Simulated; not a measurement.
# C₃H₆OS with the probe HF: a probe moved round a molecule, part 2 of 2

How does the energy of C₃H₆OS (SMILES CCSC=O) with the probe HF change over two coordinates at once? A grid of runs gives the map.

RKS PBE0-D4/def2-SVPD. The steps go on from the part before.

**6. The run at (−2.60 Å, 0.65 Å)**

File input.yaml:

```yaml
crystal:
  periodic: [false, false, false]
  atoms:
    - { symbol: C, position_ang: [-1.847497, 0.692914, -0.407687] }
    - { symbol: C, position_ang: [-1.158405, -0.21244, 0.594218] }
    - { symbol: S, position_ang: [0.101054, -1.286042, -0.154027] }
    - { symbol: C, position_ang: [1.457706, -0.16486, -0.213325] }
    - { symbol: O, position_ang: [1.447142, 0.970429, 0.180822] }
    - { symbol: H, position_ang: [-2.611643, 1.299586, 0.100478] }
    - { symbol: H, position_ang: [-2.341024, 0.11284, -1.199154] }
    - { symbol: H, position_ang: [-1.127208, 1.376727, -0.874241] }
    - { symbol: H, position_ang: [-1.865355, -0.897171, 1.082607] }
    - { symbol: H, position_ang: [-0.649477, 0.369553, 1.37521] }
    - { symbol: H, position_ang: [2.353098, -0.646444, -0.6653] }
    - { symbol: H, position_ang: [-2.6, 0.65, 3.88] }
    - { symbol: F, position_ang: [-2.6, 0.65, 4.800219] }
basis:
  gaussian: { orbitals: def2-SVPD }
hamiltonian:
  xc: pbe0
  dispersion: d4
output:
  forces: true
```

The run is started by

```bash
$ dft run input.yaml --threads 1 --pin off --max-ram 2560MiB --backend cpu --events-out ev --progress --plain --runs-dir out
```

Output:

```text
Warning: RAYON_NUM_THREADS=1 ignored (pool sized by the plan → 1); use --threads N
Engine: dft, aarch64-unknown-linux-gnu
Functional definition: PBE0
  parameter a = 0.25
  parameter kappa = 0.804
  parameter beta = 0.06672455060314922
  exchange = (1 - a)*pbe_x(kappa = kappa, mu = beta*pi^2/3) + a*exact_x
  correlation = pbe_c(beta = beta)
1600 factors; their error is unknown
mean field evaluation 1: about -18793.9688 eV, gradient 6.7e1 eV
mean field evaluation 2: about -18770.4048 eV, gradient 1.3e2 eV
mean field evaluation 4: about -18803.2059 eV, gradient 7.2e0 eV
mean field evaluation 8: about -18803.2990 eV, gradient 1.5e-1 eV
mean field evaluation 16: about -18803.3848 eV, gradient 2.5e-4 eV
mean field -18803.38480035 eV, -691.0116460209 hartree, gradient 3.2e-5 eV, S^2 0.000000; 0 other end points of the search recorded, 0 dependent functions left out
the calculation of the forces begins
reference -18803.38485047 eV, -691.0116478626 hartree; 29, 29 occupied and 160, 160 virtual orbitals, 1600 factors
Total energy: -18803.58458734 eV, -691.0189880575 hartree
Atom 0 at    -1.847497     0.692914    -0.407687 Å, force    -0.003240     0.000316     0.003435 eV/Å
Atom 1 at    -1.158405    -0.212440     0.594218 Å, force     0.008758    -0.000763    -0.006951 eV/Å
Atom 2 at     0.101054    -1.286042    -0.154027 Å, force    -0.028234    -0.019201     0.016296 eV/Å
Atom 3 at     1.457706    -0.164860    -0.213325 Å, force     0.030600     0.043703     0.007925 eV/Å
Atom 4 at     1.447142     0.970429     0.180822 Å, force    -0.018726    -0.025807    -0.002071 eV/Å
Atom 5 at    -2.611643     1.299586     0.100478 Å, force    -0.011012     0.013541    -0.012799 eV/Å
Atom 6 at    -2.341024     0.112840    -1.199154 Å, force     0.000534     0.002542     0.008458 eV/Å
Atom 7 at    -1.127208     1.376727    -0.874241 Å, force    -0.002869    -0.001326     0.007112 eV/Å
Atom 8 at    -1.865355    -0.897171     1.082607 Å, force    -0.013474    -0.033235    -0.012860 eV/Å
Atom 9 at    -0.649477     0.369553     1.375210 Å, force     0.038135     0.020626     0.000472 eV/Å
Atom 10 at     2.353098    -0.646444    -0.665300 Å, force    -0.009460    -0.001131     0.001330 eV/Å
Atom 11 at    -2.600000     0.650000     3.880000 Å, force     0.019329     0.007278     0.013958 eV/Å
Atom 12 at    -2.600000     0.650000     4.800219 Å, force    -0.010341    -0.006544    -0.024304 eV/Å
Dipole moment:    -0.235702    -0.220146    -0.438014 e Å
```

Wall time 14 s (1 thread of Arm Neoverse V2, shared host); peak memory 0.5 GiB.

That is 0.5 kJ/mol from the zero.

**7. Point (−2.60 Å, 1.95 Å)**

input.yaml, as its differences from that of step 6:

```diff
@@ -14,4 +14,4 @@
     - { symbol: H, position_ang: [2.353098, -0.646444, -0.6653] }
-    - { symbol: H, position_ang: [-2.6, 0.65, 3.88] }
-    - { symbol: F, position_ang: [-2.6, 0.65, 4.800219] }
+    - { symbol: H, position_ang: [-2.6, 1.95, 3.88] }
+    - { symbol: F, position_ang: [-2.6, 1.95, 4.800219] }
 basis:
```

The run is started by

```bash
$ dft run input.yaml --threads 1 --pin off --max-ram 2560MiB --backend cpu --events-out ev --progress --plain --runs-dir out
```

Output:

```text
Warning: RAYON_NUM_THREADS=1 ignored (pool sized by the plan → 1); use --threads N
[... 7 set-up lines as earlier in the session ...]
1600 factors; their error is unknown
mean field evaluation 1: about -18793.9786 eV, gradient 6.7e1 eV
mean field evaluation 2: about -18770.6049 eV, gradient 1.3e2 eV
mean field evaluation 4: about -18803.2089 eV, gradient 7.2e0 eV
mean field evaluation 8: about -18803.3019 eV, gradient 1.5e-1 eV
mean field evaluation 16: about -18803.3879 eV, gradient 2.7e-4 eV
mean field -18803.38788413 eV, -691.0117593479 hartree, gradient 2.6e-5 eV, S^2 0.000000; 0 other end points of the search recorded, 0 dependent functions left out
the calculation of the forces begins
reference -18803.38793606 eV, -691.0117612562 hartree; 29, 29 occupied and 160, 160 virtual orbitals, 1600 factors
Total energy: -18803.58526043 eV, -691.0190127930 hartree
Atom 0 at    -1.847497     0.692914    -0.407687 Å, force     0.012800    -0.004199    -0.001950 eV/Å
Atom 1 at    -1.158405    -0.212440     0.594218 Å, force     0.003290    -0.013135    -0.004906 eV/Å
Atom 2 at     0.101054    -1.286042    -0.154027 Å, force    -0.018065    -0.003487     0.009050 eV/Å
Atom 3 at     1.457706    -0.164860    -0.213325 Å, force     0.019139     0.016612    -0.000412 eV/Å
Atom 4 at     1.447142     0.970429     0.180822 Å, force    -0.015037    -0.006489     0.001881 eV/Å
Atom 5 at    -2.611643     1.299586     0.100478 Å, force    -0.017847     0.009310    -0.010384 eV/Å
Atom 6 at    -2.341024     0.112840    -1.199154 Å, force    -0.003856     0.006817     0.006997 eV/Å
Atom 7 at    -1.127208     1.376727    -0.874241 Å, force    -0.002396     0.000057     0.001453 eV/Å
Atom 8 at    -1.865355    -0.897171     1.082607 Å, force    -0.002005    -0.008744    -0.001790 eV/Å
Atom 9 at    -0.649477     0.369553     1.375210 Å, force     0.024521     0.001717     0.004483 eV/Å
Atom 10 at     2.353098    -0.646444    -0.665300 Å, force    -0.006027     0.000784     0.002690 eV/Å
Atom 11 at    -2.600000     1.950000     3.880000 Å, force     0.013962     0.012551     0.010555 eV/Å
Atom 12 at    -2.600000     1.950000     4.800219 Å, force    -0.008479    -0.011793    -0.017667 eV/Å
Dipole moment:    -0.247367    -0.229478    -0.424488 e Å
```

Wall time 14 s (1 thread of Arm Neoverse V2, shared host); peak memory 0.5 GiB.

That is 0.44 kJ/mol from the zero.

**8. Energy over the grid**

117 points were computed. Energies in kJ/mol, from molecule and probe far apart, each relaxed in its own basis (no counterpoise correction):

```tsv
y of the probe's H atom (Å) ↓, x of the probe's H atom (Å) →	−3.90	−3.25	−2.60	−1.95	−1.30	−0.65	0.00	0.65	1.30	1.95	2.60	3.25	3.90
2.60	0.8	0.6	0.4	0.0	−0.6	−1.5	−2.6	−3.6	−4.3	−4.4	−4.1	−3.4	−2.6
1.95	0.9	0.7	0.4	0.0	−0.6	−1.5	−2.7	−4.0	−4.9	−5.1	−4.6	−3.7	−2.8
1.30	1.0	0.8	0.5	0.0	−0.7	−1.5	−2.7	−3.9	−4.9	−5.1	−4.6	−3.7	−2.7
0.65	1.2	1.0	0.5	−0.1	−0.8	−1.6	−2.4	−3.5	−4.3	−4.5	−4.0	−3.2	−2.2
0.00	1.3	1.1	0.6	−0.2	−1.0	−1.7	−2.3	−3.0	−3.5	−3.6	−3.1	−2.4	−1.6
−0.65	1.5	1.3	0.8	−0.1	−1.0	−1.8	−2.4	−2.9	−3.0	−2.8	−2.2	−1.6	−1.0
−1.30	1.5	1.4	1.0	0.2	−0.7	−1.7	−2.6	−3.0	−2.9	−2.3	−1.6	−1.0	−0.6
−1.95	1.4	1.3	1.1	0.5	−0.5	−1.6	−2.5	−2.9	−2.7	−2.0	−1.3	−0.7	−0.3
−2.60	1.2	1.2	1.0	0.5	−0.3	−1.3	−2.2	−2.6	−2.3	−1.7	−1.0	−0.5	−0.1
```

The largest force on an atom (eV/Å) at each point:

| y of the probe's H atom (Å) ↓, x of the probe's H atom (Å) → | −3.90 | −3.25 | −2.60 | −1.95 | −1.30 | −0.65 | 0.00 | 0.65 | 1.30 | 1.95 | 2.60 | 3.25 | 3.90 |
| --- | --- | --- | --- | --- | --- | --- | --- | --- | --- | --- | --- | --- | --- |
| 2.60 | 0.017 | 0.018 | 0.021 | 0.026 | 0.034 | 0.051 | 0.075 | 0.099 | 0.117 | 0.126 | 0.122 | 0.108 | 0.091 |
| 1.95 | 0.024 | 0.025 | 0.025 | 0.033 | 0.037 | 0.050 | 0.081 | 0.114 | 0.139 | 0.150 | 0.144 | 0.126 | 0.103 |
| 1.30 | 0.031 | 0.036 | 0.039 | 0.049 | 0.053 | 0.065 | 0.076 | 0.114 | 0.147 | 0.163 | 0.156 | 0.135 | 0.109 |
| 0.65 | 0.038 | 0.046 | 0.054 | 0.065 | 0.074 | 0.077 | 0.071 | 0.097 | 0.132 | 0.151 | 0.148 | 0.129 | 0.104 |
| 0.00 | 0.044 | 0.056 | 0.067 | 0.073 | 0.090 | 0.086 | 0.067 | 0.065 | 0.092 | 0.114 | 0.118 | 0.106 | 0.088 |
| −0.65 | 0.048 | 0.061 | 0.074 | 0.084 | 0.087 | 0.083 | 0.068 | 0.051 | 0.049 | 0.063 | 0.074 | 0.074 | 0.067 |
| −1.30 | 0.048 | 0.062 | 0.076 | 0.089 | 0.098 | 0.101 | 0.096 | 0.078 | 0.050 | 0.033 | 0.033 | 0.043 | 0.045 |
| −1.95 | 0.047 | 0.060 | 0.074 | 0.089 | 0.102 | 0.111 | 0.111 | 0.098 | 0.072 | 0.040 | 0.021 | 0.023 | 0.030 |
| −2.60 | 0.044 | 0.056 | 0.070 | 0.084 | 0.098 | 0.108 | 0.110 | 0.100 | 0.078 | 0.051 | 0.029 | 0.021 | 0.023 |

**9. Summary of results**

What follows sums up all 2 parts.

| quantity | value |
| --- | --- |
| lowest point | (1.95 Å, 1.30 Å), −5.1 kJ/mol |
| highest computed point | (−3.90 Å, −1.30 Å), 6.6 kJ/mol above the lowest |
| largest force on an atom (eV/Å) | 0.017 at (−3.90 Å, 2.60 Å) to 0.163 at (1.95 Å, 1.30 Å); 0.163 at the lowest point |
| time for the whole task | 30 min on 1 thread, shared host |

What this shows: The lowest computed point is at (1.95 Å, 1.30 Å), −5.1 kJ/mol from molecule and probe far apart, each relaxed in its own basis (no counterpoise correction). The grid is coarse, so the lowest point of the scanned range may lie between grid points; coordinates that were held can hide deeper minima. The highest computed point, (−3.90 Å, −1.30 Å), lies 6.6 kJ/mol above the lowest. Near the minimum the curvatures are about 0.017 and 0.02 eV/Å² along the soft and the stiff direction. No counterpoise correction was made, so wells between separate parts tend to come out somewhat too deep.
